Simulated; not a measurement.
A calculation on chalcopyrite ZnSnP2 returned lattice constant a 5.702 Å, lattice parameter c 11.435 Å, equilibrium volume per atom 23.24 Å³/atom, bulk modulus 64.8 GPa, cohesive energy 3.02 eV/atom, band gap 0.68 eV.

Which level of theory produced these numbers?
A) PBE
B) r²SCAN
C) PBEsol
D) PBEsol-D3(BJ)

A, PBE

The others give: PBEsol 5.621 Å, 11.281 Å, 22.28 Å³/atom, 73.0 GPa, 3.42 eV/atom, 0.80 eV; PBEsol-D3(BJ) 5.566 Å, 11.173 Å, 21.64 Å³/atom, 78.8 GPa, 3.73 eV/atom, 0.94 eV; r²SCAN 5.650 Å, 11.326 Å, 22.60 Å³/atom, 73.6 GPa, 3.15 eV/atom, 1.25 eV.

Unless a cell is named, each level is at its own relaxed cell (PBE 23.24, PBEsol 22.28, PBEsol-D3(BJ) 21.64, r²SCAN 22.60 Å³/atom).

Levels without +SOC have no spin–orbit coupling; where heavier elements are present it shifts gaps, mostly down, and can invert bands. Density-functional gaps are differences of (generalised) Kohn–Sham levels.

Caveats: the relaxation could not lower the start's symmetry, so the cell can be a saddle point above a distorted one (PBEsol, PBEsol-D3(BJ), r²SCAN, PBE). The program's density-functional and Hartree–Fock values are scalar-relativistic unless marked +SOC, with PAW data made under PBE.
